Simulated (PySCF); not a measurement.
**Atomic charges by several schemes**

Compound: C4H5F.
Cartesian coordinates in Å at the PBE0-D3(BJ)/def2-SVP level; atoms count from 1:
```
atom  x, y, z in Å
C1     2.0219    0.4078   -0.0109
C2     0.8183   -0.0868   -0.1331
C3    -0.3944   -0.5672   -0.2543
C4    -1.6147    0.1146    0.2803
F5    -2.3249   -0.7350    1.0921
H6     2.4354    1.0947   -0.7570
H7     2.6563    0.1453    0.8423
H8    -0.5504   -1.5132   -0.7887
H9    -2.2768    0.4174   -0.5511
H10   -1.3383    1.0158    0.8513
```

Density: PBE0/pcSseg-1 (PySCF); schemes: Mulliken, IAO, Hirshfeld and ESP-fitted. The structure is a single PBE0-D3(BJ)/def2-SVP conformer in the gas phase; no vibrational or solvent corrections.

Atoms with like bonding are taken together and averaged. Do the Mulliken, IAO, Hirshfeld and ESP-fitted schemes agree on where the charge is highest?

The schemes don't all agree: Mulliken C4 (+0.212); IAO H6/H7 (+0.173); Hirshfeld H6/H7 (+0.061); ESP-fitted C4 (+0.302).

Which atoms carry the lowest charge in the Mulliken, IAO, Hirshfeld and ESP-fitted schemes?

The schemes don't all agree: Mulliken F5 (-0.334); IAO C1 (-0.354); Hirshfeld F5 (-0.126); ESP-fitted C1 (-0.522).

For which atoms does the sign change between the 4 schemes (beyond +0.03 e in one, beyond −0.03 e in another)?

C2. Atomic charges aren't observables, and each scheme defines them in its own way.

Tabulate the Mulliken, IAO, Hirshfeld and ESP-fitted charges.

In e; atoms taken as equivalent share a row and are averaged (×n: the atom named and its like, n in all):

```tsv
atom	environment	Mulliken	IAO	Hirshfeld	ESP-fitted
C1	outer carbon of cumulated double bonds	-0.174	-0.354	-0.110	-0.522
C2	central carbon of cumulated double bonds	-0.117	+0.036	+0.006	+0.098
C3	outer carbon of cumulated double bonds	-0.284	-0.214	-0.071	-0.301
C4	sp3 C–F carbon	+0.212	+0.049	+0.028	+0.302
F5	alkyl fluorine	-0.334	-0.322	-0.126	-0.269
H6/H7	hydrogen on C1	+0.159	+0.173	+0.061	+0.227
H8	hydrogen on C3	+0.153	+0.171	+0.058	+0.175
H9/H10	methylene hydrogen	+0.113	+0.144	+0.046	+0.031
```

Mean size of the charges over all atoms: ESP-fitted 0.218 e, Mulliken 0.182 e, IAO 0.178 e, Hirshfeld 0.061 e. Each set sums to the total charge, 0, to within 0.001 e. The ESP scheme is a least-squares fit of atom-centred charges to the potential on four shells outside the van der Waals surface, with the total charge fixed. The Mulliken scheme counts on each atom the diagonal of the density matrix times the overlap matrix over that atom's basis functions.

How many electrons does the Hirshfeld scheme count on C3?

Z − q = 6 − (-0.071) = 6.071.

How closely do the schemes follow one another over all atoms?

Correlation coefficient and root-mean-square difference: IAO with Hirshfeld 0.99, 0.133 e; Mulliken with Hirshfeld 0.92, 0.134 e; IAO with ESP-fitted 0.90, 0.117 e; Hirshfeld with ESP-fitted 0.90, 0.199 e; Mulliken with IAO 0.89, 0.095 e; Mulliken with ESP-fitted 0.84, 0.143 e.

Run time: the PBE0/pcSseg-1 NMR shielding run behind this (10 atoms in its input) took 6.7 s (wall time) on one thread (processor not recorded).
